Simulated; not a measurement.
Input file for the program: R-B97M-V/def2-TZVPPD on CH2O2 (SMILES O=CO). Files ending in .json are basis or fitting sets from the Basis Set Exchange.

Input:
```yaml
crystal:
  periodic: [false, false, false]
  atoms:
    - {symbol: O, position_ang: [0.94392952, 0.64539657, 3.80661337]}
    - {symbol: C, position_ang: [0.10130411, -0.08622643, 4.25115348]}
    - {symbol: O, position_ang: [-0.76541025, -0.80724470, 3.53948333]}
    - {symbol: H, position_ang: [-0.06369948, -0.25671390, 5.32450900]}
    - {symbol: H, position_ang: [-0.61165143, -0.64979494, 2.58194558]}
basis:
  gaussian:
    orbitals: def2-TZVPPD.json
hamiltonian:
  xc: {name: B97M-V}
scf: {lower_state_search: off}
```

Program output:

```
WARN dft: RAYON_NUM_THREADS=2 ignored (pool sized by the plan → 2); use --threads N
Functional definition: B97M-V
these checks for a lower state are left out or cut short: stability, starts, cluster_reference, orbital_swaps, neighbouring_geometries, increment
integrals: 0.05 GiB planned
660 factors; their error is unknown
mean field: 0.52 GiB planned
mean field evaluation 1: about -5159.6599 eV, gradient 5.6e1 eV
mean field evaluation 2: about -5147.4230 eV, gradient 9.6e1 eV
mean field evaluation 4: about -5164.6871 eV, gradient 7.2e0 eV
mean field evaluation 8: about -5164.7598 eV, gradient 4.1e-1 eV
mean field evaluation 16: about -5164.7600 eV, gradient 1.1e-5 eV
mean field -5164.75999045 eV, -189.8014288490 hartree, gradient 2.3e-6 eV, S^2 0.000000; 0 other end points of the search recorded, 0 dependent functions left out
reference -5164.76006131 eV, -189.8014314530 hartree; 12, 12 occupied and 139, 139 virtual orbitals, 660 factors
Total energy: -5164.76006131 eV, -189.8014314530 hartree
Checks for a lower state left out: stability, starts, cluster_reference, orbital_swaps, neighbouring_geometries, increment
```

The calculation finished and met its thresholds.

Cost: very roughly 2.4 core-seconds.
